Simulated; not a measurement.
We consider diamond-structure Si, described by HSE06 (PAW).

An unreconstructed slab of the (100) face, held at its r²SCAN geometry (HSE06 forces of up to 0.28 eV/Å remain) and run without spin polarisation, has 8 atoms, two equal faces of 14.820 Å² each and an energy of -5085.6593 eV. A bulk cell of 4 atoms with the same orientation and in-plane k mesh has -2545.1615 eV. Energies are extrapolated to zero smearing.

Numerical settings: plane-wave cutoff 500 eV, 6×6×1 k mesh (along the axes of the cell as run), gaussian smearing 0.02 eV, scalar-relativistic PAW data made under PBE.

Worked out: γ = (E_slab − N E_bulk per atom)/2A = [-5085.6593 − 8 × (-2545.1615/4)]/(2 × 14.820) = 0.1573 eV/Å². With 16.022 J/m² per eV/Å² this is 2.52 J/m², or 2.33 eV per surface cell and face.

Note: the run warned that the count of filled bands differs between k points; the run warned that its SCF threshold was loose for the stress; the run warned that its exchange threshold was loose for the stress.
